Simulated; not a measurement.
Eight cases of atomisation energy of first-row species (electronic energies, kcal/mol), geometries: B3LYP-D3(BJ)/def2-TZVP. Functionals by the program in def2-TZVPD; columns hold the difference against the high level (AFQMC by cisd_afqmc): A = CCSD(T)/CBS(cc-pVTZ,cc-pVQZ) + [CCSDT(Q) - CCSD(T)]/cc-pVDZ + core + X2C; B = CCSD(T)/CBS(cc-pVTZ,cc-pVQZ) + [CCSDT(Q) - CCSD(T)]/cc-pVTZ + core + X2C; C = CCSD(T)/CBS(def2-TZVPP,def2-QZVPP) + [FCI - CCSD(T)]/def2-QZVPP. The cases were drawn at random from those of this class that have a high level and all functionals, leaving out states under which another spin lies or may lie. Left out are anions, K, Ca, elements past Kr, ionisation of Li, Na and Mg, pi-pi* triplets of linear molecules and other triplets made from a closed-shell parent. Runs that doubt their state, and full CI more than 15 mEh from coupled cluster, are set aside; a case stays where another high level and all functionals remain. AFQMC serves as high level only in triple zeta or larger, with a steady walk, a bar under 0.8 kcal/mol and agreement with other high levels or trials where they ran; where none ran, an unstable determinant or (outside 3d species) a high T1 diagnostic also bars it, so strongly correlated cases are thinned. No case was kept or dropped by the size of a functional's miss. Each difference is the functional minus the high level; affinities count positive where energy is released, gaps as the second state minus the first. Radicals and triplets start from unrestricted determinants; spin-orbit coupling is neglected. Correlated methods leave the cores frozen. Rows without X2C or -DK are non-relativistic. CBS(X,Y): correlation extrapolated as X^-3, Hartree-Fock from the larger set. A bracket is a step between two methods taken in the basis named. The functionals are non-relativistic, so their misses hold any scalar relativity. 'core' is core correlation in cc-pwCVTZ, 'X2C' scalar relativity in cc-pVTZ-DK, both at CCSD(T). Full CI freezes restricted core orbitals, also for open shells; the composite that ends in it estimates full CI at the basis-set limit. Where a partner has so few electrons that a lower coupled-cluster level is exact, that level stands in. The restricted determinant of Be ([Be], singlet) is unstable towards broken spin symmetry in at least one set run. The UHF reference of H5BN ([BH3-][NH2+], doublet) is spin-contaminated (<S^2> up to 0.04 over the pure value in the sets run). The UHF reference of C2H2B (BC#[C], doublet) is spin-contaminated (<S^2> up to 0.03 over the pure value in the sets run).

```csv
case,level,value
"BNH5 (SMILES [BH3-][NH2+], doublet)",B,507.2
C3H4O (SMILES O=C1CC1),A,807.4
C3H7F (SMILES CCCF),A,1017.1
BeH2 (SMILES [BeH2]),C,148.0
"C2H2B (SMILES BC#[C], doublet)",B,448.5
"BNH5 (SMILES [BH2-][NH3+], doublet)",B,504.1
C4H6 (SMILES CC#CC),A,1005.5
"C3H8 (propane, SMILES CCC)",A,1008.7
```

Question: Predict the difference of PBE, wB97M-V, PBE0 for each case and sum up.

Answer: 
```tsv
case	PBE	wB97M-V	PBE0
BNH5 (SMILES [BH3-][NH2+], doublet)	15.6	5.4	4.3
C3H4O (SMILES O=C1CC1)	28.9	1.7	7.1
C3H7F (SMILES CCCF)	12.0	-1.7	-1.7
BeH2 (SMILES [BeH2])	-1.3	2.4	-0.8
C2H2B (SMILES BC#[C], doublet)	21.4	4.8	7.7
BNH5 (SMILES [BH2-][NH3+], doublet)	7.4	1.1	0.3
C4H6 (SMILES CC#CC)	19.5	-1.7	3.5
C3H8 (propane, SMILES CCC)	5.4	-2.1	-2.1
```
PBE: mean +13.6, mean absolute 13.9, median absolute 13.8, largest +28.9; wB97M-V: mean +1.2, mean absolute 2.6, median absolute 1.9, largest +5.4; PBE0: mean +2.3, mean absolute 3.4, median absolute 2.8, largest +7.7 kcal/mol. PBE lies above in 7 and below in 1 of the eight.
